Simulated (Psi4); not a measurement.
**singlet C2H4Cl− at 3 levels**

Wanted: a comparison of 3 runs (HF/3-21G, B3LYP/6-31G*, HSE06/6-311+G**) of singlet C2H4Cl−. 

The results are computed with Psi4 1.11.

**1. The structure to begin with**

The species is C2H4Cl− (7 atoms), meant as a singlet with charge -1. As SMILES of the parent species, `[CH2]CCl`. The shape is that of a GFN2-xTB optimisation. This is one conformer, not always the lowest. That shape belongs to the parent species and isn't relaxed for this state.

Bond lengths: C1–C2 1.425 Å, C2–Cl3 1.911 Å, C1–H4 1.074 Å, C1–H5 1.074 Å, C2–H6 1.086 Å, C2–H7 1.086 Å. Angles: C1–C2–Cl3 108.3°, C1–C2–H6 115.1°, C1–C2–H7 115.1°, Cl3–C2–H6 101.9°, Cl3–C2–H7 102.0°, C2–C1–H4 120.5°, C2–C1–H5 120.5°, H6–C2–H7 112.6°, H4–C1–H5 117.9°.

**2. The energy at HF/3-21G (run 1)**

c2h4cl.xyz

```xyz
7
C2H4Cl
C     -0.667370     0.344860    -0.484300
C      0.521330     0.046720     0.243200
Cl     0.376050    -1.732040     0.927550
H     -0.771800     0.034620    -1.507220
H     -1.544870     0.696490     0.025710
H      0.662030     0.624990     1.151160
H      1.424630    -0.015630    -0.356110
```

run.py

```python
import psi4

psi4.set_memory(1600000000)
psi4.set_num_threads(1)
psi4.core.set_output_file('psi4.out', False)

with open('c2h4cl.xyz') as f:
    atoms = ''.join(f.readlines()[2:])
m = psi4.geometry('-1 1\n' + atoms + 'symmetry c1')

psi4.set_options(dict(reference='rhf', puream=True, e_convergence=1e-09, d_convergence=1e-08, scf_type='pk'))

e_tot, wfn = psi4.energy("hf/3-21G", return_wfn=True)
psi4.oeprop(wfn, "DIPOLE", "MAYER_INDICES", "WIBERG_LOWDIN_INDICES")
print('E =', round(e_tot, 9))
```

Command:

```sh
python run.py
```

psi4.out:

```text
[...]
  Running in c1 symmetry.
[...]
  Nuclear repulsion =   93.595827915948206
[...]
  Multiplicity = 1
[...]
  Nalpha       = 17
  Nbeta        = 17
[...]
    Number of basis functions: 39
[...]
   @RHF iter   1:  -534.75311437971322   -5.50146e-01   9.98665e-03 DIIS/ADIIS
[...]
   @RHF iter  11:  -534.84024876938406   -1.02318e-12   4.21355e-09 DIIS
[...]
    Orbital Energies [Eh]
    ---------------------
    Doubly Occupied:
       1A   -103.813071     2A    -11.008407     3A    -10.861517
       4A    -10.208988     5A     -7.672587     6A     -7.669394
       7A     -7.669300     8A     -0.870250     9A     -0.735758
      10A     -0.569525    11A     -0.423374    12A     -0.337668
      13A     -0.287986    14A     -0.276608    15A     -0.192493
      16A     -0.192475    17A     -0.012651
[...]
  @RHF Final Energy:  -534.84024876938406
   => Energetics <=
    Nuclear Repulsion Energy =             93.5958279159482061
    One-Electron Energy =                -931.2680457805155356
    Two-Electron Energy =                 302.8319690951831831
    Total Energy =                       -534.8402487693840612
[...]
 Multipole Moments:
 ------------------------------------------------------------------------------------
     Multipole            Electronic (a.u.)      Nuclear  (a.u.)        Total (a.u.)
 ------------------------------------------------------------------------------------
 L = 1.  Multiply by 2.5417464519 to convert [e a0] to [Debye]
 Dipole X            :          1.8154015           -1.0622350            0.7531666
 Dipole Y            :         -5.3688586            5.2950190           -0.0738396
 Dipole Z            :          3.2037226           -2.7906526            0.4130700
 Magnitude           :                                                    0.8621711
[...]
```

Standard output:

```text
E = -534.840248769
```

Wall time 1.5 s (1 thread of Intel Xeon 6975P-C (Granite Rapids), shared host); peak memory 0.18 GiB.

**3. Energy and forces at B3LYP/6-31G(d) (spherical functions) (run 2)**

input.json

```json
{
  "schema_name": "qcschema_input",
  "schema_version": 1,
  "molecule": {
    "schema_name": "qcschema_molecule",
    "schema_version": 2,
    "symbols": ["C", "C", "Cl", "H", "H", "H", "H"],
    "geometry": [-1.26114652, 0.65169095, -0.91519436, 0.98517092, 0.088288, 0.45958139, 0.71063151, -3.27308124, 1.75281547, -1.45849062, 0.06542232, -2.84823301, -2.9193812, 1.31617535, 0.04858486, 1.25105539, 1.18105993, 2.17537713, 2.69216053, -0.02953642, -0.67295037],
    "molecular_charge": -1,
    "molecular_multiplicity": 1,
    "fix_symmetry": "c1"
  },
  "driver": "gradient",
  "model": {
    "method": "b3lyp",
    "basis": "6-31G*"
  },
  "keywords": {
    "puream": true,
    "e_convergence": 1e-09,
    "d_convergence": 1e-08,
    "scf_type": "pk",
    "dft_radial_points": 99,
    "dft_spherical_points": 590
  }
}
```

Command:

```sh
psi4 --qcschema input.json -n 1 --memory 1600MB
```

stdout:

```text
[...]
  Running in c1 symmetry.
[...]
  Nuclear repulsion =   93.595827944789178
[...]
  Multiplicity = 1
[...]
  Nalpha       = 17
  Nbeta        = 17
[...]
    Number of basis functions: 54
[...]
   @RKS iter   1:  -538.38859676853292   -1.05803e-01   1.47444e-02 DIIS/ADIIS
[...]
   @RKS iter  12:  -538.75526712696205    2.27374e-13   2.27219e-09 DIIS
[...]
  @RKS Final Energy:  -538.75526712696205
   => Energetics <=
    Nuclear Repulsion Energy =             93.5958279447891783
    One-Electron Energy =                -934.7163384342622976
    Two-Electron Energy =                 335.3537584802922993
    DFT Exchange-Correlation Energy =     -32.9885151177812332
    Empirical Dispersion Energy =           0.0000000000000000
    VV10 Nonlocal Energy =                  0.0000000000000000
    Total Energy =                       -538.7552671269620532
[...]
  -Total Gradient:
     Atom            X                  Y                   Z
    ------   -----------------  -----------------  -----------------
       1       -0.031939010950    -0.030883434959    -0.002977881285
       2        0.042935808701    -0.056373770353     0.045639190347
       3       -0.013068162915     0.077886662417    -0.039712597269
       4        0.002637309999     0.006437913969     0.008747605128
       5        0.009732260120     0.000531528426    -0.005435587645
       6       -0.003980972855     0.000046108252    -0.005448641787
       7       -0.006314742118     0.002356764510    -0.000811641112
[...]
```

The result, in JSON:

```text
{
 "driver": "gradient",
 "model": {
  "method": "b3lyp",
  "basis": "6-31G*"
 },
 "success": true,
 "return_result": [-0.031939010950357435, -0.030883434959442152, -0.0029778812851095904, 0.04293580870063952, -0.05637377035333964, 0.04563919034650619, -0.013068162914772849, 0.07788666241716488, -0.03971259726904541, 0.002637309999078987, 0.006437913969035834, 0.008747605127938318, 0.009732260119742042, 0.0005315284257905312, -0.005435587645376633, -0.003980972855221743, 4.610825248672901e-05, -0.005448641786648556, -0.006314742117768418, 0.0023567645104734004, -0.0008116411118522932],
 "properties": {
  "calcinfo_nbasis": 54,
  "calcinfo_nmo": 54,
  "calcinfo_nalpha": 17,
  "calcinfo_nbeta": 17,
  "calcinfo_natom": 7,
  "nuclear_repulsion_energy": 93.59582794478918,
  "return_energy": -538.755267126962,
  "return_gradient": [-0.031939010950357435, -0.030883434959442152, -0.0029778812851095904, 0.04293580870063952, -0.05637377035333964, 0.04563919034650619, -0.013068162914772849, 0.07788666241716488, -0.03971259726904541, 0.002637309999078987, 0.006437913969035834, 0.008747605127938318, 0.009732260119742042, 0.0005315284257905312, -0.005435587645376633, -0.003980972855221743, 4.610825248672901e-05, -0.005448641786648556, -0.006314742117768418, 0.0023567645104734004, -0.0008116411118522932],
  "scf_one_electron_energy": -934.7163384342623,
  "scf_two_electron_energy": 335.3537584802923,
  "scf_xc_energy": -32.98851511778123,
  "scf_dipole_moment": [0.5693303138750665, -0.14693325234910848, 0.35112406613658464],
  "scf_total_energy": -538.755267126962,
  "scf_total_gradient": [-0.031939010950357435, -0.030883434959442152, -0.0029778812851095904, 0.04293580870063952, -0.05637377035333964, 0.04563919034650619, -0.013068162914772849, 0.07788666241716488, -0.03971259726904541, 0.002637309999078987, 0.006437913969035834, 0.008747605127938318, 0.009732260119742042, 0.0005315284257905312, -0.005435587645376633, -0.003980972855221743, 4.610825248672901e-05, -0.005448641786648556, -0.006314742117768418, 0.0023567645104734004, -0.0008116411118522932],
  "scf_iterations": 12
 }
}
```

It took 11 s on 1 thread of Intel Xeon 6975P-C (Granite Rapids), shared host; peak memory 0.79 GiB.

**4. Energy and gradient at HSE06/6-311+G(d,p) (run 3)**

calc.inp

```
memory 1600 MB

molecule {
  -1 1
  C     -0.667370     0.344860    -0.484300
  C      0.521330     0.046720     0.243200
  Cl     0.376050    -1.732040     0.927550
  H     -0.771800     0.034620    -1.507220
  H     -1.544870     0.696490     0.025710
  H      0.662030     0.624990     1.151160
  H      1.424630    -0.015630    -0.356110
  symmetry c1
}

set {
  puream true
  e_convergence 1e-09
  d_convergence 1e-08
  scf_type pk
  dft_radial_points 99
  dft_spherical_points 590
}

e_tot, wfn = gradient("hse06/6-311+G**", return_wfn=True)
```

Command:

```sh
psi4 -n 1 calc.inp calc.out
```

calc.out:

```text
[...]
  Running in c1 symmetry.
[...]
  Nuclear repulsion =   93.595827915948206
[...]
  Multiplicity = 1
[...]
  Nalpha       = 17
  Nbeta        = 17
[...]
    Number of basis functions: 98
[...]
   @RKS iter   1:  -538.01354447732854    4.94518e-02   1.04349e-02 DIIS/ADIIS
[...]
   @RKS iter  12:  -538.59571482099784   -9.66338e-12   5.63041e-09 DIIS
[...]
  @RKS Final Energy:  -538.59571482099784
   => Energetics <=
    Nuclear Repulsion Energy =             93.5958279159482061
    One-Electron Energy =                -933.5531326525228906
    Two-Electron Energy =                 332.5652074558558411
    DFT Exchange-Correlation Energy =     -31.2036175402790725
    Empirical Dispersion Energy =           0.0000000000000000
    VV10 Nonlocal Energy =                  0.0000000000000000
    Total Energy =                       -538.5957148209978413
[...]
  -Total Gradient:
     Atom            X                  Y                   Z
    ------   -----------------  -----------------  -----------------
       1       -0.022520935063    -0.023716928897    -0.001290839584
       2        0.030495843504    -0.038343674534     0.031693422033
       3       -0.010950626103     0.054227775101    -0.028571421022
       4        0.001487627200     0.004714768727     0.006880711943
       5        0.007150466766     0.000014156239    -0.004478059281
       6       -0.002355668863     0.000983629118    -0.003086919070
       7       -0.003305331556     0.002118713657    -0.001145548798
[...]
```

Wall time 51 s (1 thread of Intel Xeon 6975P-C (Granite Rapids), shared host); peak memory 0.81 GiB.

**5. All runs side by side**

```csv
run,level,task,properties,energy (Eh),HOMO energy (eV),LUMO energy (eV),HOMO–LUMO gap (eV),wall time
1,HF/3-21G,energy,"(dipole, mayer, wiberg)",-534.840249,-0.34,11.61,11.95,1.5 s
2,B3LYP/6-31G* (spherical functions),gradient,–,-538.755267,2.31,7.24,4.93,11 s
3,HSE06/6-311+G**,gradient,–,-538.595715,1.21,4.13,2.93,51 s
```

**6. Outcome**

```
                                                    quantity          value
                                         run 3: total energy  -538.59571 Eh
                                          run 3: HOMO energy        1.21 eV
                                          run 3: LUMO energy        4.13 eV
run 3: HOMO–LUMO gap (to an unbound level, set by the basis)        2.93 eV
                             run 3: largest force on an atom     3.202 eV/Å
```

**Reading.** The HOMO–LUMO gap runs from 2.93 eV (HSE06/6-311+G**) to 11.95 eV (HF/3-21G). The two ends differ in method and basis. The empty levels of an anion lie above zero and hang on the basis. Totals of different functionals can't be ranked against each other. In runs 2, 3 the HOMO lies above zero, so the outermost electron may be held by the basis alone. All runs together took 64 s, the longest 51 s.
